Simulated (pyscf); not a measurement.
**Four-centre exchange: H₂B–AsH₂ (SMILES B[AsH2]) + AsH₃ (SMILES [AsH3]) → H₂B–AsH–AsH₂ (SMILES B[AsH][AsH2]) + H₂ (SMILES [H][H])**

Gas phase, singlet surface, charge 0. Bonds broken: As1–H3, As7–H8. Bonds formed: As1–As7, H3–H8. PySCF, gas phase, ωB97X-D3(BJ)/def2-SVP geometries.

Transition state (Å):

```xyz
10

As    -2.3050    -0.5000     0.0939
B     -1.0731     1.0213     0.5623
H     -1.3232    -1.3700    -1.2703
H     -3.0929     0.1026    -1.0637
H     -0.9138     0.9756     1.7710
H     -1.3970     2.0771     0.0620
As     0.6707     0.3310    -0.3417
H     -0.7321    -0.8275    -1.4879
H      0.9132    -0.9387     0.4593
H      1.8233     1.0987     0.2837
```

One imaginary mode, 303i cm⁻¹; descent along it reached the two sides named, in the forms told below.

| bond | change | reactant side (Å) | saddle | product side |
|---|---|---|---|---|
| As1–H3 | breaks | 1.526 | 1.893 | 3.6 |
| As7–H8 | breaks | 1.502 | 2.150 | 3.5 |
| As1–As7 | forms | 3.3 | 3.1 | 2.384 |
| H3–H8 | forms | 3.7 | 0.831 | 0.760 |

Electronic energies relative to the separated reactants (kcal/mol):

| level | barrier | reaction energy | reverse barrier |
|---|---|---|---|
| ωB97X-D3(BJ)/def2-TZVP | 25.7 | -13.1 | 38.8 |
| PBE/def2-TZVP | 17.2 | -13.2 | 30.4 |
| r²SCAN/def2-TZVP | 22.0 | -11.5 | 33.5 |
| B3LYP-D3(BJ)/def2-TZVP | 24.1 | -8.2 | 32.3 |
| PBE0-D3(BJ)/def2-TZVP | 20.6 | -12.5 | 33.1 |
| M06-2X/def2-TZVP | 25.7 | -12.6 | 38.3 |
| ωB97M-D3(BJ)/def2-TZVP | 28.4 | -7.9 | 36.3 |
| HF/def2-TZVP | 54.2 | +10.2 | 44.0 |

With ωB97M-D3(BJ)/def2-TZVP energies and thermal terms (ideal gas, 1 atm, RRHO with modes under 100 cm⁻¹ raised to 100, one conformer, R ln 2 for chiral ones without a mode under 150 cm⁻¹), in kcal/mol:

```tsv
T (K)	ΔH‡	ΔG‡	ΔH	ΔG
298	28.0	39.0	-8.4	-5.4
600	28.6	50.0	-7.5	-2.7
900	29.4	60.5	-6.7	-0.5
1200	30.2	70.7	-6.1	+1.5
```

On the reactant side the descent ends in an adduct with a As–B contact, 21.7 kcal/mol under the separated species and 47.4 kcal/mol under the saddle at ωB97X-D3(BJ)/def2-TZVP. On the product side the descent ends in a loose pair of H₂B–AsH–AsH₂ and H₂ (not fully relaxed), 0.6 kcal/mol under the separated species and 39.4 kcal/mol under the saddle at ωB97X-D3(BJ)/def2-TZVP. H₂B–AsH–AsH₂ is itself closed into a three-membered ring by a dative contact between B and the AsH₂ end. This is the saddle that the search found; another between the same sides may lie lower. Elements up to Kr have no core potential and no relativistic terms here.
